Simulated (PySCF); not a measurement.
**CCSD(T)/def2-TZVPP run of [NH4]+ (SMILES [NH4+])**

Aim: the vertical singlet–triplet gap of [NH4]+ at CCSD(T)/def2-TZVPP, from 2 runs. The job is set up through a Python script.

The calculation is run with PySCF 2.14.0.

5 further runs of the same task are left out: 1 that didn't finish, 4 set aside as unsound or not needed. Runs told in other sessions of the task aren't counted.

### Step 1. The molecule

[NH4]+ has 5 atoms, charge +1, and is taken as a singlet. As SMILES, `[NH4+]`. The shape is that of a GFN2-xTB optimisation.

Bond lengths: N1–H2 1.030 Å, N1–H3 1.029 Å, N1–H4 1.030 Å, N1–H5 1.030 Å. Angles: H2–N1–H3 109.5°, H2–N1–H4 109.4°, H2–N1–H5 109.5°, H3–N1–H4 109.5°, H3–N1–H5 109.4°, H4–N1–H5 109.5°.

### Step 2. A single-point energy at CCSD(T)/def2-TZVPP

input.py reads:

```python
from pyscf import gto, cc

system = gto.M(
    atom='''
N    0.000080   0.000050  -0.000010
H    0.455870  -0.450720   0.805650
H   -0.977900   0.217540   0.236550
H    0.024080  -0.637350  -0.808220
H    0.497880   0.870480  -0.233970
''',
    verbose=3,
    charge=1,
    basis='def2-tzvpp',
    spin=0,
    max_memory=1860,
)

hf = system.RHF()
hf.conv_tol = 1e-10
hf.kernel()
if not hf.converged:
    hf = hf.newton().run(hf.mo_coeff, hf.mo_occ)

mycc = cc.CCSD(hf, frozen=1)
mycc.kernel()
e_t = mycc.ccsd_t()
e_final = mycc.e_tot + e_t
print('E = %.10f Eh' % e_final)
```

Launch:

```console
$ OMP_NUM_THREADS=1 python input.py
```

What it wrote:

```text
converged SCF energy = -56.565377231613
E(CCSD) = -56.80966833484171  E_corr = -0.2442911032287415
CCSD(T) correction = -0.00656871529072299
E = -56.8162370501 Eh
```

Run time: 8.1 s. Hardware: 1 thread of Arm Neoverse V2, shared host; peak memory 0.4 GiB.

### Step 3. The triplet, same level

geometry.xyz reads:

```xyz
5
H4N
N      0.000080     0.000050    -0.000010
H      0.455870    -0.450720     0.805650
H     -0.977900     0.217540     0.236550
H      0.024080    -0.637350    -0.808220
H      0.497880     0.870480    -0.233970
```

job.py reads:

```python
from pyscf import gto, scf, cc

system = gto.M(
    atom='geometry.xyz',
    verbose=3,
    max_memory=1860,
    spin=2,
    charge=1,
    basis='def2-tzvpp',
)

mf = scf.UHF(system)
mf.conv_tol = 1e-10
mf.kernel()
if not mf.converged:
    mf = mf.newton().run(mf.mo_coeff, mf.mo_occ)

mycc = cc.CCSD(mf, frozen=1)
mycc.kernel()
e_t = mycc.ccsd_t()
e_final = mycc.e_tot + e_t
print(f'total energy: {e_final:.8f} hartree')
```

Launch:

```console
$ OMP_NUM_THREADS=1 python job.py
```

What it wrote:

```text
WARN: HOMO 0.0587476280537089 >= LUMO -0.600604712329059

WARN: HOMO -0.446915443450507 >= LUMO -0.768480980448693

WARN: HOMO -0.413782882290342 >= LUMO -0.603854656604504

WARN: HOMO -0.411258371243484 >= LUMO -0.580295889884646

WARN: HOMO -0.411731959352267 >= LUMO -0.578671702208752

WARN: HOMO -0.412176987575933 >= LUMO -0.577567827046416

WARN: HOMO -0.412224527171951 >= LUMO -0.577408427092443

WARN: HOMO -0.412174852447677 >= LUMO -0.576918528596295

WARN: HOMO -0.411732922628708 >= LUMO -0.576736790011267

WARN: HOMO -0.411403095031773 >= LUMO -0.579143139064783

WARN: HOMO -0.410371674872039 >= LUMO -0.583975178120561

WARN: HOMO -0.411153466232776 >= LUMO -0.579003089113385

WARN: HOMO -0.411005913085312 >= LUMO -0.581248771035874

WARN: HOMO -0.410976233148965 >= LUMO -0.581623191870278

WARN: HOMO -0.410919207652348 >= LUMO -0.581620529718499

WARN: HOMO -0.410961411020175 >= LUMO -0.581305588409677

WARN: HOMO -0.410969646209111 >= LUMO -0.581407243933086

WARN: HOMO -0.410969185226072 >= LUMO -0.581198741111777

WARN: HOMO -0.410968268393432 >= LUMO -0.581416367950212

WARN: HOMO -0.410967022219722 >= LUMO -0.581355434801836

WARN: HOMO -0.410987062040135 >= LUMO -0.581305211517645

WARN: HOMO -0.410964693380272 >= LUMO -0.581340175553407

WARN: HOMO -0.410949437714322 >= LUMO -0.581403110490818

WARN: HOMO -0.410947859096552 >= LUMO -0.581464456098118

WARN: HOMO -0.41095424439434 >= LUMO -0.581421805125913

WARN: HOMO -0.410949766472967 >= LUMO -0.581427286391133

WARN: HOMO -0.410950346534428 >= LUMO -0.581434500426781

WARN: HOMO -0.410950506794101 >= LUMO -0.581428505014109

WARN: HOMO -0.410950191914381 >= LUMO -0.581433094592931

WARN: HOMO -0.410950033010714 >= LUMO -0.581433130913474

WARN: HOMO -0.410950026374977 >= LUMO -0.581433208853106

WARN: HOMO -0.410949982538391 >= LUMO -0.581433086824582

converged SCF energy = -56.0373575950369  <S^2> = 2.0092563  2S+1 = 3.0061645
E(UCCSD) = -56.26949744903808  E_corr = -0.2321398540011859
UCCSD(T) correction = -0.0101162374872338
total energy: -56.27961369 hartree
```

Run time: 47 s. Hardware: 1 thread of Arm Neoverse V2, shared host; peak memory 2.6 GiB.

### Step 4. Summary of results

At CCSD(T)/def2-TZVPP, 1 core orbital frozen:

| quantity | value |
| --- | --- |
| singlet: total energy | -56.81624 Eh |
| singlet: HOMO energy (Hartree–Fock orbitals) | -27.09 eV |
| singlet: LUMO energy (Hartree–Fock orbitals) | -3.26 eV |
| singlet: HOMO–LUMO gap (Hartree–Fock orbitals) | 23.83 eV |
| singlet: correlation energy (1 core orbital frozen) | -250.9 mEh |
| singlet: (T) correction | -6.57 mEh |
| singlet: T1 diagnostic | 0.005 |
| triplet: total energy | -56.27961 Eh |
| triplet: HOMO energy (Hartree–Fock orbitals) (highest over α and β) | -11.18 eV |
| triplet: correlation energy (1 core orbital frozen) | -242.3 mEh |
| triplet: (T) correction | -10.12 mEh |
| triplet: ⟨S²⟩ of the reference determinant | 2.009 |
| triplet: T1 diagnostic | 0.016 |
| vertical energy of the triplet above the singlet | 14.602 eV |

**Reading.** At this shape the triplet lies 14.60 eV (337 kcal/mol) above the singlet. Mulliken charges (singlet) of the mean-field density run from -0.07 on N1 to +0.27 on H5; they depend strongly on the basis. The triples (singlet) make up 2.6 % of the correlation energy. Mulliken charges (triplet) of the mean-field density run from +0.08 on H5 to +0.69 on N1. The triples (triplet) make up 4.2 % of the correlation energy.
